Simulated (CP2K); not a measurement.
# Si2NH6 (SMILES N[SiH][SiH3]): UBLYP-D3(BJ)/DZVP-MOLOPT-SR-GTH (core potential)

What is the vertical ionisation energy of Si2NH6 at UBLYP-D3(BJ)/DZVP-MOLOPT-SR-GTH (core potential)? 

The results are computed with CP2K 2026.2.

1 further run of the same task is left out (set aside as unsound or not needed). Runs told in other sessions of the task aren't counted.

### Step 1. Starting point

Si2NH6 has 9 atoms, charge 0, and is taken as a doublet. As SMILES, `N[SiH][SiH3]`. Geometry: relaxed at PBE0-D4/def2-TZVP. This is one conformer, not always the lowest.

Bond lengths: N1–Si2 1.725 Å, Si2–Si3 2.338 Å, N1–H4 1.007 Å, N1–H5 1.007 Å, Si2–H6 1.494 Å, Si3–H7 1.491 Å, Si3–H8 1.490 Å, Si3–H9 1.488 Å. Some angles: N1–Si2–Si3 110.8°, N1–Si2–H6 105.7°, Si3–Si2–H6 112.7°, Si2–N1–H4 121.0°, Si2–N1–H5 120.5°, Si2–Si3–H7 114.8°, Si2–Si3–H8 108.4°, Si2–Si3–H9 108.6°, H4–N1–H5 111.4°, H7–Si3–H8 107.8°.

### Step 2. The energy at UBLYP-D3(BJ)/DZVP-MOLOPT-SR-GTH (core potential)

File mol.inp:

```
&GLOBAL
   PROJECT_NAME mol
   RUN_TYPE ENERGY
   PRINT_LEVEL MEDIUM
&END GLOBAL

&FORCE_EVAL
   METHOD QS
   &DFT
      BASIS_SET_FILE_NAME BASIS_MOLOPT
      POTENTIAL_FILE_NAME GTH_POTENTIALS
      MULTIPLICITY 2
      UKS T
      ! Quickstep
      &QS
         METHOD GPW
         EPS_DEFAULT 1.0E-10
      &END QS
      &MGRID
         CUTOFF 400
         REL_CUTOFF 50
         NGRIDS 4
      &END MGRID
      ! no periodic images
      &POISSON
         PERIODIC NONE
         POISSON_SOLVER MULTIPOLE
      &END POISSON
      ! SCF settings
      &SCF
         SCF_GUESS ATOMIC
         EPS_SCF 1.0E-05
         MAX_SCF 40
         &OT
            MINIMIZER DIIS
            PRECONDITIONER FULL_ALL
         &END OT
         &OUTER_SCF
            EPS_SCF 1.0E-05
            MAX_SCF 2
         &END OUTER_SCF
      &END SCF
      ! exchange and correlation
      &XC
         &XC_FUNCTIONAL BLYP
         &END XC_FUNCTIONAL
         &VDW_POTENTIAL
            POTENTIAL_TYPE PAIR_POTENTIAL
            &PAIR_POTENTIAL
               TYPE DFTD3(BJ)
               PARAMETER_FILE_NAME dftd3.dat
               REFERENCE_FUNCTIONAL BLYP
               R_CUTOFF 15
            &END PAIR_POTENTIAL
         &END VDW_POTENTIAL
      &END XC
      ! extra output
      &PRINT
         &MOMENTS
            PERIODIC F
            REFERENCE COM
            MAX_MOMENT 1
         &END MOMENTS
         &MO_CUBES
            NLUMO 2
            NHOMO -1
            WRITE_CUBE F
         &END MO_CUBES
         &HIRSHFELD OFF
         &END HIRSHFELD
      &END PRINT
   &END DFT
   &SUBSYS
      &CELL
         ABC 10.3 11.3 11.4
         PERIODIC NONE
      &END CELL
      &COORD
         N     -0.800100     0.840300    -1.401300
         Si    -0.412600     0.902100     0.278900
         Si     0.627800    -1.077000     0.962500
         H     -1.356700     0.089900    -1.777700
         H     -0.920900     1.689300    -1.930000
         H      0.461600     2.102100     0.448200
         H      1.938500    -1.353900     0.307200
         H     -0.282400    -2.217000     0.659800
         H      0.833300    -1.021900     2.435300
      &END COORD
      &TOPOLOGY
         &CENTER_COORDINATES
         &END CENTER_COORDINATES
      &END TOPOLOGY
      &KIND N
         BASIS_SET DZVP-MOLOPT-SR-GTH-q5
         POTENTIAL GTH-BLYP-q5
      &END KIND
      &KIND Si
         BASIS_SET DZVP-MOLOPT-SR-GTH-q4
         POTENTIAL GTH-BLYP-q4
      &END KIND
      &KIND H
         BASIS_SET DZVP-MOLOPT-SR-GTH-q1
         POTENTIAL GTH-BLYP-q1
      &END KIND
   &END SUBSYS
&END FORCE_EVAL
```

Command:

```console
$ OMP_NUM_THREADS=1 cp2k.psmp mol.inp > mol.out
```

The log of the run:

```text
CP2K| version string:                                       CP2K version 2026.2
[...]
 GLOBAL| Method name                                                        CP2K
[...]
 GLOBAL| Run type                                                         ENERGY
[...]
 DFT| Spin unrestricted (spin-polarized) Kohn-Sham calculation               UKS
 DFT| Multiplicity                                                             2
[...]
 DFT| Charge                                                                   0
[...]
 FUNCTIONAL| BECKE88:
 FUNCTIONAL| LYP:
[...]
 QS| Method:                                                                 GPW
[...]
 QS| Density cutoff [a.u.]:                                                200.0
[...]
 QS| Relative density cutoff [a.u.]:                                        25.0
[...]
                             - Atoms:                                          9
[...]
                             - Spherical basis functions:                     69
[...]
 Number of electrons:                                                         10
[...]
     1 OT DIIS     0.15E+00    2.6     0.10204460       -19.1649295381 -1.92E+01
[...]
    27 OT DIIS     0.15E+00    3.0     0.00000967       -21.2426883804 -6.80E-08
  *** SCF run converged in    27 steps ***
[...]
  Overlap energy of the core charge distribution:               0.00000023986404
  Self energy of the core charge distribution:                -53.91023299606053
  Core Hamiltonian energy:                                     14.81827663412399
  Hartree energy:                                              24.84909843938358
  Exchange-correlation energy:                                 -6.98472756427732
  Dispersion energy:                                           -0.01510313342048
  Total energy:                                               -21.24268838038672
[...]
                     Mulliken Population Analysis
 #  Atom  Element  Kind  Atomic population (alpha,beta) Net charge  Spin moment
       1     N        1         2.694558     2.554092    -0.248650     0.140465
       2     Si       2         2.336929     1.601583     0.061488     0.735346
       3     Si       2         2.128218     2.045508    -0.173726     0.082710
       4     H        3         0.444168     0.448170     0.107663    -0.004002
       5     H        3         0.443990     0.447970     0.108039    -0.003980
       6     H        3         0.494961     0.471517     0.033522     0.023444
       7     H        3         0.495962     0.465882     0.038155     0.030080
       8     H        3         0.480877     0.483289     0.035834    -0.002412
       9     H        3         0.480337     0.481989     0.037673    -0.001652
 # Total charge and spin       10.000000     9.000000     0.000000     1.000000
[...]
  Dipole moment [Debye]
    X= -0.1012345E+01 Y=  0.4164261E+00 Z= -0.1271975E+01  Total=      1.6781456
[...]
 WARNING : did not converge in ot_eigensolver
 number of iterations          299  exceeded maximum
 current gradient / target gradient   5.4234646357076466E-005  /    1.0000000000000001E-005
[...]
 HOMO - LUMO gap [eV] :    4.139459
 ENERGY| Total FORCE_EVAL ( QS ) energy [hartree]            -21.242688380386721
[...]
```

Wall time 85 s (1 thread of Arm Neoverse V1, shared host); peak memory 1.3 GiB.

### Step 3. The singlet cation

File molecule.xyz:

```xyz
9

N     -0.800100     0.840300    -1.401300
Si    -0.412600     0.902100     0.278900
Si     0.627800    -1.077000     0.962500
H     -1.356700     0.089900    -1.777700
H     -0.920900     1.689300    -1.930000
H      0.461600     2.102100     0.448200
H      1.938500    -1.353900     0.307200
H     -0.282400    -2.217000     0.659800
H      0.833300    -1.021900     2.435300
```

File job.inp:

```
&GLOBAL
  PROJECT job
  RUN_TYPE ENERGY
  PRINT_LEVEL MEDIUM
&END

&FORCE_EVAL
  METHOD QS
  &DFT
    BASIS_SET_FILE_NAME BASIS_MOLOPT
    POTENTIAL_FILE_NAME GTH_POTENTIALS
    CHARGE 1
    # Quickstep
    &QS
      METHOD GPW
      EPS_DEFAULT 1.0E-10
    &END
    &MGRID
      CUTOFF 400
      REL_CUTOFF 50
      NGRIDS 4
    &END
    &POISSON
      PERIODIC NONE
      POISSON_SOLVER MULTIPOLE
    &END
    &SCF
      SCF_GUESS ATOMIC
      EPS_SCF 1.0E-06
      MAX_SCF 30
      &OT
        MINIMIZER DIIS
        PRECONDITIONER FULL_ALL
      &END
      &OUTER_SCF
        EPS_SCF 1.0E-06
        MAX_SCF 10
      &END
    &END
    &XC
      &XC_FUNCTIONAL BLYP
      &END
      &VDW_POTENTIAL
        POTENTIAL_TYPE PAIR_POTENTIAL
        &PAIR_POTENTIAL
          TYPE DFTD3(BJ)
          PARAMETER_FILE_NAME dftd3.dat
          REFERENCE_FUNCTIONAL BLYP
          R_CUTOFF 15
        &END
      &END
    &END
    &PRINT
      &MOMENTS
        PERIODIC F
        REFERENCE COM
        MAX_MOMENT 1
      &END
      &MO_CUBES
        NLUMO 1
        NHOMO -1
        WRITE_CUBE F
      &END
      &HIRSHFELD OFF
      &END
    &END
  &END
  &SUBSYS
    # box in angstrom
    &CELL
      ABC 10.3 11.3 11.4
      PERIODIC NONE
    &END
    &TOPOLOGY
      COORD_FILE_NAME molecule.xyz
      COORD_FILE_FORMAT XYZ
      &CENTER_COORDINATES
      &END
    &END
    &KIND N
      BASIS_SET DZVP-MOLOPT-SR-GTH-q5
      POTENTIAL GTH-BLYP-q5
    &END
    &KIND Si
      BASIS_SET DZVP-MOLOPT-SR-GTH-q4
      POTENTIAL GTH-BLYP-q4
    &END
    &KIND H
      BASIS_SET DZVP-MOLOPT-SR-GTH-q1
      POTENTIAL GTH-BLYP-q1
    &END
  &END
&END
```

Command:

```console
$ OMP_NUM_THREADS=1 cp2k.psmp -i job.inp > job.out 2>&1
```

The log of the run (excerpt; [...] marks lines left out):

```text
CP2K| version string:                                       CP2K version 2026.2
[...]
 GLOBAL| Method name                                                        CP2K
[...]
 GLOBAL| Run type                                                         ENERGY
[...]
 DFT| Spin restricted Kohn-Sham (RKS) calculation                            RKS
 DFT| Multiplicity                                                             1
[...]
 DFT| Charge                                                                   1
[...]
 FUNCTIONAL| BECKE88:
 FUNCTIONAL| LYP:
[...]
 QS| Method:                                                                 GPW
[...]
 QS| Density cutoff [a.u.]:                                                200.0
[...]
 QS| Relative density cutoff [a.u.]:                                        25.0
[...]
                             - Atoms:                                          9
[...]
                             - Spherical basis functions:                     69
[...]
 Number of electrons:                                                         18
[...]
     1 OT DIIS     0.15E+00    1.4     0.20714583       -19.0349183114 -1.90E+01
[...]
     5 OT DIIS     0.15E+00    1.5     0.00000023       -20.9894537659 -1.30E-10
  *** SCF run converged in     5 steps ***
[...]
  Overlap energy of the core charge distribution:               0.00000023986404
  Self energy of the core charge distribution:                -53.91023299606053
  Core Hamiltonian energy:                                     14.43531010139809
  Hartree energy:                                              25.17892430221371
  Exchange-correlation energy:                                 -6.67835227988509
  Dispersion energy:                                           -0.01510313342048
  Total energy:                                               -20.98945376589027
[...]
                     Mulliken Population Analysis
 #  Atom  Element  Kind  Atomic population                           Net charge
       1     N        1          5.064609                             -0.064609
       2     Si       2          3.559418                              0.440582
       3     Si       2          3.944326                              0.055674
[...]
  Dipole moment [Debye]
    X= -0.1849543E+01 Y=  0.1867701E+01 Z= -0.1200686E+01  Total=      2.8897685
[...]
 HOMO - LUMO gap [eV] :    3.096988
 ENERGY| Total FORCE_EVAL ( QS ) energy [hartree]            -20.989453765890268
[...]
```

Run time: 53 s. Hardware: 1 thread of Arm Neoverse V1, shared host; peak memory 0.98 GiB.

### Step 4. What came out

At UBLYP-D3(BJ)/DZVP-MOLOPT-SR-GTH (core potential):

```
                                          quantity          value
                      doublet Si2NH6: total energy   -21.24269 Eh
                     doublet Si2NH6: dipole moment         1.68 D
doublet Si2NH6: HOMO energy (highest over α and β)       -3.86 eV
 doublet Si2NH6: LUMO energy (lowest over α and β)       -2.47 eV
                 doublet Si2NH6: dispersion energy  -39.65 kJ/mol
                              doublet Si2NH6: ⟨S²⟩          0.753
                      singlet cation: total energy   -20.98945 Eh
                       singlet cation: HOMO energy      -12.88 eV
                       singlet cation: LUMO energy       -9.78 eV
                     singlet cation: HOMO–LUMO gap        3.10 eV
                 singlet cation: dispersion energy  -39.65 kJ/mol
vertical ionisation energy (to the singlet cation)       6.891 eV
```

**Reading.** Removing an electron at fixed nuclei costs 6.89 eV (665 kJ/mol).
